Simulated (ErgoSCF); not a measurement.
# One shape, several levels: CH3LiS (SMILES [Li][S]C)

We compute a comparison of 6 runs (HF/STO-3G, HF/def2-SVP, PBE0/3-21G, B3LYP/6-31G*, PBE0/def2-SVP, B3LYP/6-31+G*) of CH3LiS. 

Program for the calculation: ErgoSCF 3.8.

2 further runs of the same task are left out: 1 that didn't finish, 1 set aside as unsound or not needed.

### 1 Starting point

CH3LiS: 6 atoms, total charge 0, spin state singlet. SMILES: `[Li][S]C`. The shape is that of a PBE0-D4/def2-TZVP optimisation.

Bond lengths: Li1–S2 2.134 Å, S2–C3 1.823 Å, C3–H4 1.092 Å, C3–H5 1.091 Å, C3–H6 1.092 Å. Angles: Li1–S2–C3 108.6°, S2–C3–H4 112.0°, S2–C3–H5 108.5°, S2–C3–H6 111.8°, H4–C3–H5 107.8°, H4–C3–H6 108.8°, H5–C3–H6 107.8°.

### 2 A single-point energy at HF/STO-3G (run 1)

Input file input.ego:

```
set_nthreads(1)
basis = "STO-3G"
scf.max_number_of_iterations = 120
scf.output_mulliken_pop = 1
tmpdir = "."
scf.use_diagonalization = 1
molecule_inline
Li  -0.93428060  -4.44217920   1.92241839
S   -2.05356538  -1.39518480  -0.46959694
C    0.39230714   1.02801101  -0.38096879
H    2.23138861   0.29328549  -0.95809115
H   -0.12661165   2.52845355  -1.69640714
H    0.57031934   1.86648249   1.49534028
EOF
run "HF"
```

The basis set STO-3G is read from a file made from the Basis Set Exchange's data (not shown).

The run is started by

```sh
$ ergo input.ego
```

What it wrote:

```text
[...]
INSC SCF_general constructor, number of basis functions: 22
[...]
INSC Energy   1 =       -346.87846353073
[...]
INDE E_LUMO =          0.08627670137
[...]
INSC Energy  18 =       -439.68985800798  ( diff     -0.000000000001080 )
[...]
RESC CONVERGED after  18 iterations.
RESC FINAL ENERGY:       -439.68985800798
[...]
INSC SCF: dipole_moment_x [atomic units] =       0.50401654
INSC SCF: dipole_moment_y [atomic units] =      -0.99496910
INSC SCF: dipole_moment_z [atomic units] =       0.85873274
[...]
```

Run time: 1.6 s. Hardware: 1 thread of Arm Neoverse V2, shared host.

### 3 The energy at HF/def2-SVP (run 2)

Edit input.ego of step 2 so:

```diff
@@ -1,7 +1,7 @@
 set_nthreads(1)
-basis = "STO-3G"
+scf.use_diagonalization = 1
+tmpdir = "."
+scf.output_mulliken_pop = 1
+basis = "def2-SVP"
 scf.max_number_of_iterations = 120
-scf.output_mulliken_pop = 1
-tmpdir = "."
-scf.use_diagonalization = 1
 molecule_inline
```

The basis set def2-SVP is read from a file made from the Basis Set Exchange's data (not shown).

The run is started by

```sh
$ ergo < input.ego
```

What it wrote:

```text
[...]
INSC SCF_general constructor, number of basis functions: 56
[...]
INSC Energy   1 =       -179.47563516012
[...]
INDE E_LUMO =          0.00158439533
[...]
INSC Energy  24 =       -444.45748281656  ( diff     -0.000000000012278 )
[...]
RESC CONVERGED after  24 iterations.
RESC FINAL ENERGY:       -444.45748281656
[...]
INSC SCF: dipole_moment_x [atomic units] =       0.98882202
INSC SCF: dipole_moment_y [atomic units] =      -1.87524190
INSC SCF: dipole_moment_z [atomic units] =       1.64900969
[...]
```

Run time: 11 s. Hardware: 1 thread of Arm Neoverse V2, shared host.

Runs 3 to 5 aren't shown in full; the table further down has their settings and results.

### 4 The energy at B3LYP/6-31+G(d) (spherical functions) (run 6)

Input file ergo.in:

```
set_nthreads(1)
molecule_inline Angstrom
Li      -0.494400      -2.350700       1.017300
S       -1.086700      -0.738300      -0.248500
C        0.207600       0.544000      -0.201600
H        1.180800       0.155200      -0.507000
H       -0.067000       1.338000      -0.897700
H        0.301800       0.987700       0.791300
EOF
scf.output_mulliken_pop = 1
scf.max_number_of_iterations = 120
basis = "6-31+G*"
tmpdir = "."
XC.sparse_mode = 0
scf.use_diagonalization = 1
XC.radint = 1e-11
XC.angint = 41
run "B3LYP-G"
```

The basis set 6-31+G* is read from a file made from the Basis Set Exchange's data (not shown).

The run is started by

```sh
$ ergo ergo.in
```

What it wrote:

```text
[...]
INDF Weighted mixed functional:
[...]
INSC Energy   1 =       -172.87385340520
[...]
INDE E_LUMO =         -0.05868168284
[...]
INSC Energy  17 =       -445.65301689229  ( diff     -0.000000000015120 )
[...]
RESC CONVERGED after  17 iterations.
RESC FINAL ENERGY:       -445.65301689229
[...]
INSC SCF: dipole_moment_x [atomic units] =       1.02568210
INSC SCF: dipole_moment_y [atomic units] =      -1.75684638
INSC SCF: dipole_moment_z [atomic units] =       1.60438692
[...]
```

Run time: 17 s. Hardware: 1 thread of Arm Neoverse V2, shared host.

### 5 Overview of the runs

| run | level | integration grid | radint | energy (Eh) | dipole moment (D) | wall time |
| --- | --- | --- | --- | --- | --- | --- |
| 1 | HF/STO-3G | – | – | -439.689858 | 3.58 | 1.6 s |
| 2 | HF/def2-SVP | – | – | -444.457483 | 6.83 | 11 s |
| 3 | PBE0/3-21G | Turbo | 1e-11 | -443.201259 | 6.60 | 3.9 s |
| 4 | B3LYP/6-31G* (spherical functions) | Turbo | 1e-11 | -445.649055 | 6.28 | 13 s |
| 5 | PBE0/def2-SVP | Turbo | 1e-11 | -445.276397 | 6.37 | 13 s |
| 6 | B3LYP/6-31+G* (spherical functions) | Turbo | 1e-11 | -445.653017 | 6.59 | 17 s |

### 6 Outcome

| quantity | value |
| --- | --- |
| run 6: total energy | -445.65302 Eh |
| run 6: dipole moment | 6.59 D |

**Reading.** The dipole moment (its size) runs from 3.58 D (HF/STO-3G) to 6.83 D (HF/def2-SVP). Totals of different functionals can't be ranked against each other. In run 1 the basis is minimal, so the values are rough. All runs together took 59 s, the longest 17 s.
